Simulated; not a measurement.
Equilibrium lattice constant a (Å) of solids drawn from the class of intermetallic compounds, at two levels: PBE (PAW), and HSE06 (plane waves, PAW).

```json
[
 {"solid": "L1₂ (Cu3Au-type) Ni3Al", "PBE": "3.567", "HSE06": "3.543", "shift (%)": "-0.67"},
 {"solid": "B20 (FeSi-type) FeGe", "PBE": "4.664", "HSE06": "4.804", "shift (%)": "+3.00"},
 {"solid": "CsCl-type PdIn", "PBE": "3.306", "HSE06": "3.270", "shift (%)": "-1.09"},
 {"solid": "antifluorite Mg2Ge", "PBE": "6.422", "HSE06": "6.382", "shift (%)": "-0.62"},
 {"solid": "fluorite PtAl2", "PBE": "5.946", "HSE06": "5.905", "shift (%)": "-0.69"},
 {"solid": "L1₂ (Cu3Au-type) Ni3Fe", "PBE": "3.544", "HSE06": "3.559", "shift (%)": "+0.42"},
 {"solid": "antifluorite Mg2Sn", "PBE": "6.816", "HSE06": "6.766", "shift (%)": "-0.73"},
 {"solid": "L1₂ (Cu3Au-type) Al3Sc", "PBE": "4.106", "HSE06": "4.093", "shift (%)": "-0.32"},
 {"solid": "fluorite AuAl2", "PBE": "6.061", "HSE06": "6.014", "shift (%)": "-0.78"}
]
```

The shifts run from -1.09 % to +3.00 %, with a median of -0.67 %.

Over all 9 rows HSE06 is the larger in 2.

The program's runs of these crystals have no spin polarisation, but for L1₂ (Cu3Au-type) Ni3Al, B20 (FeSi-type) FeGe, L1₂ (Cu3Au-type) Ni3Fe. A magnetic state wasn't tried for CsCl-type PdIn, fluorite PtAl2, L1₂ (Cu3Au-type) Al3Sc with meta-GGA or hybrid levels, which favour moments.

Density-functional runs with spin start from parallel moments for L1₂ (Cu3Au-type) Ni3Al, parallel moments for B20 (FeSi-type) FeGe, parallel moments for L1₂ (Cu3Au-type) Ni3Fe.

Spin–orbit coupling is left out, also for the solids with elements from indium on (CsCl-type PdIn, fluorite PtAl2, antifluorite Mg2Sn, fluorite AuAl2); its size isn't shown.

Caveats: the gap of the solid is closed in this run (PBE: antifluorite Mg2Sn). The program's density-functional and Hartree–Fock values are scalar-relativistic unless marked +SOC, with PAW data made under PBE.
